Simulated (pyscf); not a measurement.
HO–SiH₂–O–Zr(OH)(OH)–Cl (SMILES O[SiH2][O][Zr]([OH])([OH])[Cl]) + H₂ (SMILES [H][H]) → HO–Zr(OH)(OH)–Cl (SMILES [OH][Zr]([OH])([OH])[Cl]) + HO–SiH₃ (SMILES O[SiH3]), a four-centre exchange (singlet surface; O–Si, H–H broken, H–O, H–Si formed). Single points on ωB97X-D3(BJ)/def2-SVP structures (PySCF, gas phase). Energies in kJ/mol from the separated reactants.

Small-basis levels: PySCF, no dispersion term, spherical d functions. GFN2-xTB: tblite. Cost: rough CPU time at the saddle relative to B3LYP/6-31G*+LANL2DZ, from one job on a shared machine.

| level | barrier | reaction energy | cost |
|---|---|---|---|
| HF/6-31G*+LANL2DZ | 357.8 | +103.6 | 0.1 |
| MP2/6-31G*+LANL2DZ | 280.2 | +150.7 | 0.2 |
| PBE/6-31G*+LANL2DZ | 214.7 | +122.4 | 2 |
| B3LYP/LANL2DZ | [?] | +19.2 | 0.7 |
| B3LYP/6-31G*+LANL2DZ | 266.1 | +117.0 | 1 |
| M06-2X/6-31G*+LANL2DZ | 253.0 | +148.9 | 2 |
| B3LYP/6-311+G**+LANL2DZ | 260.2 | +71.3 | 2 |
| PBE/def2-SVP | 193.6 | +89.6 | 2 |
| GFN2-xTB | [?] | +233.6 | – |
| ωB97M-D3(BJ)/def2-TZVP | [?] | +104.7 | – |

Task: Fill in the missing entries.

Result: 
- B3LYP/LANL2DZ, barrier: 256.8
- GFN2-xTB, barrier: 271.3
- ωB97M-D3(BJ)/def2-TZVP, barrier: 250.5

Against the last row the barrier runs from -56.9 (PBE/def2-SVP) to +107.4 kJ/mol (HF/6-31G*+LANL2DZ). ωB97M-D3(BJ)/def2-TZVP has limits of its own. On the reactant side the descent ends in an adduct with a O–Zr, Si–Zr contact (not fully relaxed), 3.2 kJ/mol under the separated species and 250.3 kJ/mol under the saddle at ωB97X-D3(BJ)/def2-TZVP. On the product side the descent ends in an adduct with a O–Zr, O–Si contact (not fully relaxed), 64.2 kJ/mol under the separated products and 181.8 kJ/mol under the saddle at ωB97X-D3(BJ)/def2-TZVP. HO–SiH₂–O–Zr(OH)(OH)–Cl is closed into a ring by a dative O–Zr contact, which also holds Si close to Zr. One saddle was located; it need not be the lowest between these sides. In the def2 sets elements past Kr carry core potentials, without spin-orbit coupling.
